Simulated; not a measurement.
**CH5AlCl (charge -1): composite energy at a relaxed geometry in Python**

Aim: a composite energy at a relaxed geometry, for CH5AlCl (charge -1), run from a script. SMILES: [AlH3-][CH2]Cl.

Computed with the Python package of the program. The levels of theory stand in the script.

**1. The structure**

Bond lengths: Al1–C2 1.991 Å, C2–Cl3 1.778 Å, Al1–H4 1.597 Å, Al1–H5 1.597 Å, Al1–H6 1.597 Å, C2–H7 1.109 Å, C2–H8 1.109 Å. Angles: Al1–C2–Cl3 109.4°, Al1–C2–H7 109.4°, Al1–C2–H8 109.4°, Cl3–C2–H7 109.5°, Cl3–C2–H8 109.5°, H7–C2–H8 109.5°, C2–Al1–H4 109.4°, C2–Al1–H5 109.4°, C2–Al1–H6 109.4°, H4–Al1–H5 109.6°, H4–Al1–H6 109.5°, H5–Al1–H6 109.6°.

No structure file is read: the coordinates are typed or built in the script.

**2. The script**

run_composite.py reads:

```python
import itertools
import warnings

import dft as az
from ase import Atoms
from ase.data import atomic_numbers, covalent_radii
import numpy as np

warnings.simplefilter("ignore", az.DeckWarning)

atoms = Atoms(["Al", "C", "Cl", "H", "H", "H", "H", "H"], positions=[
    (0.9581, 0.1255, 0.006),
    (-0.9883, -0.291, -0.0353),
    (-1.9175, 1.1976, 0.2493),
    (1.34, 0.7296, 1.434),
    (1.7917, -1.2121, -0.2498),
    (1.2954, 1.1926, -1.133),
    (-1.2242, -1.0319, 0.7559),
    (-1.2552, -0.7103, -1.0271),
])
system = az.Crystal.molecule_from_ase(atoms)

calc = (
    system.calculation()
    .basis(gaussian="def2-SVP")
    .functional("b3lyp")
    .charge(-1)
)
symbols = [site.symbol for site in system.cartesian_sites]
start = np.array([site.position_ang for site in system.cartesian_sites], dtype=float)
report = calc.relax(force_tolerance=0.01).run(threads=1, backend="cpu").report
end = np.array(report["positions_ang"])
radius = [covalent_radii[atomic_numbers[s]] for s in symbols]
span = lambda where, i, j: np.linalg.norm(where[i] - where[j])
bonded = [(i, j) for i, j in itertools.combinations(range(len(symbols)), 2) if min(span(start, i, j), span(end, i, j)) < 1.2 * (radius[i] + radius[j])]
print("pair        before    after (A)")
for i, j in bonded:
    print(f"{symbols[i]}{i}-{symbols[j]}{j}".ljust(10), f"{span(start, i, j):8.4f} {span(end, i, j):8.4f}")
for first, second in list(itertools.combinations(bonded, 2)):
    shared = set(first) & set(second)
    if shared and symbols[(j := shared.pop())] != "H":
        i, k = sorted((set(first) | set(second)) - {j})
        u, v = end[i] - end[j], end[k] - end[j]
        angle = np.degrees(np.arccos(np.clip(u @ v / np.linalg.norm(u) / np.linalg.norm(v), -1, 1)))
        print(f"final angle {symbols[i]}{i}-{symbols[j]}{j}-{symbols[k]}{k}: {angle:.2f} deg")

minimum = az.Crystal.molecule()
for symbol, place in zip(symbols, end):
    minimum = minimum.atom(symbol, place.tolist())
at_minimum = minimum.calculation().charge(-1)
level = lambda method, basis: at_minimum.basis(gaussian=basis).correlation(method).run(threads=1, backend="cpu").report
small, large, cluster = level("mp2", "cc-pVDZ"), level("mp2", "cc-pVTZ"), level("ccsd_t", "cc-pVDZ")
corr = lambda each: (each["free_energy_ev"] - each["reference_energy_ev"]) / 27.211386246
mp2_limit = (27 * corr(large) - 8 * corr(small)) / 19
pieces = {"HF / cc-pVTZ": large["reference_energy_ev"] / 27.211386246, "MP2 correlation, DZ-TZ limit": mp2_limit, "CCSD(T) - MP2 / cc-pVDZ": corr(cluster) - corr(small)}
for name, value in pieces.items():
    print(f"{name:32s} {value:14.6f} Ha")
print(f"{'sum':32s} {sum(pieces.values()):14.6f} Ha")
print("T1 diagnostic", round(cluster["correlation"]["coupled_cluster"]["t1_diagnostic"], 4))
```

**3. The run**

Launch:

```
> python run_composite.py
```

The program printed:

```text
pair        before    after (A)
Al0-C1       1.9909   2.0497
Al0-H3       1.5969   1.6357
Al0-H4       1.5967   1.6476
Al0-H5       1.5968   1.6357
C1-Cl2       1.7777   1.8598
C1-H6        1.1093   1.1035
C1-H7        1.1094   1.1035
final angle C1-Al0-H3: 109.93 deg
final angle C1-Al0-H4: 104.45 deg
final angle C1-Al0-H5: 109.93 deg
final angle Al0-C1-Cl2: 114.85 deg
final angle Al0-C1-H6: 113.10 deg
final angle Al0-C1-H7: 113.10 deg
final angle H3-Al0-H4: 110.43 deg
final angle H3-Al0-H5: 111.45 deg
final angle H4-Al0-H5: 110.43 deg
final angle Cl2-C1-H6: 104.10 deg
final angle Cl2-C1-H7: 104.10 deg
final angle H6-C1-H7: 106.68 deg
HF / cc-pVTZ                        -742.254492 Ha
MP2 correlation, DZ-TZ limit          -0.525360 Ha
CCSD(T) - MP2 / cc-pVDZ               -0.060072 Ha
sum                                 -742.839924 Ha
T1 diagnostic 0.0103
```

Wall time 25 s (1 thread of Arm Neoverse V1, shared host); peak memory 0.36 GiB.

**4. The relaxation of run 0, step by step**

Step by step:

| step | energy from step 1 (eV) | largest force component (eV/Å) |
| --- | --- | --- |
| 1 | 0.0000 | 1.1219 |
| 2 | -0.1416 | 0.7425 |
| 3 | -0.1570 | 0.2940 |
| 4 | -0.1616 | 0.1588 |
| 5 | -0.1643 | 0.0193 |
| 6 | -0.1644 | 0.0054 |

Step 1 is the start.

Before: Bond lengths: Al1–C2 1.991 Å, C2–Cl3 1.778 Å, Al1–H4 1.597 Å, Al1–H5 1.597 Å, Al1–H6 1.597 Å, C2–H7 1.109 Å, C2–H8 1.109 Å. Angles: Al1–C2–Cl3 109.4°, Al1–C2–H7 109.4°, Al1–C2–H8 109.4°, Cl3–C2–H7 109.5°, Cl3–C2–H8 109.5°, H7–C2–H8 109.5°, C2–Al1–H4 109.4°, C2–Al1–H5 109.4°, C2–Al1–H6 109.4°, H4–Al1–H5 109.6°, H4–Al1–H6 109.5°, H5–Al1–H6 109.6°.

After: Bond lengths: Al1–C2 2.050 Å, C2–Cl3 1.860 Å, Al1–H4 1.636 Å, Al1–H5 1.648 Å, Al1–H6 1.636 Å, C2–H7 1.104 Å, C2–H8 1.104 Å. Angles: Al1–C2–Cl3 114.9°, Al1–C2–H7 113.1°, Al1–C2–H8 113.1°, Cl3–C2–H7 104.1°, Cl3–C2–H8 104.1°, H7–C2–H8 106.7°, C2–Al1–H4 109.9°, C2–Al1–H5 104.4°, C2–Al1–H6 109.9°, H4–Al1–H5 110.4°, H4–Al1–H6 111.5°, H5–Al1–H6 110.4°.

Run 0 is this relaxation; the runs after it count from 1.

**5. Run by run**

The 3 runs, in the order started:

| run | basis | method | energy (eV) | iterations in all | CPU time (s) |
| --- | --- | --- | --- | --- | --- |
| 1 | cc-pVDZ | mp2 | -20206.6640 | 15 | 0.86 |
| 2 | cc-pVTZ | mp2 | -20210.8254 | 15 | 3.3 |
| 3 | cc-pVDZ | ccsd_t | -20208.2986 | 21 | 2 |

**6. Summary of results**

```
        quantity           value
   T1 diagnostic          0.0103
composite energy  -742.839924 Ha
   runs compared               3
```

All 3 runs converged (15 to 21 cycles). A T1 diagnostic under about 0.02 supports a single-reference treatment, as here. Run 0: The relaxation took 5 moves; the largest shift is 0.192 Å, of atom 3 (Cl). Caveats:
- The sum leaves out core correlation, relativity, the Hartree-Fock basis error and zero-point energy; a DZ-TZ extrapolation is rough.
- b3lyp holds the VWN-RPA fit, as in Gaussian; the form of ORCA and Turbomole is b3lyp5.
- Inner cores stay frozen, so this is valence correlation.
- For Al to Cl the sets with a tight d function, cc-pV(X+d)Z, are usual.
- Anions want diffuse functions, which this basis lacks.
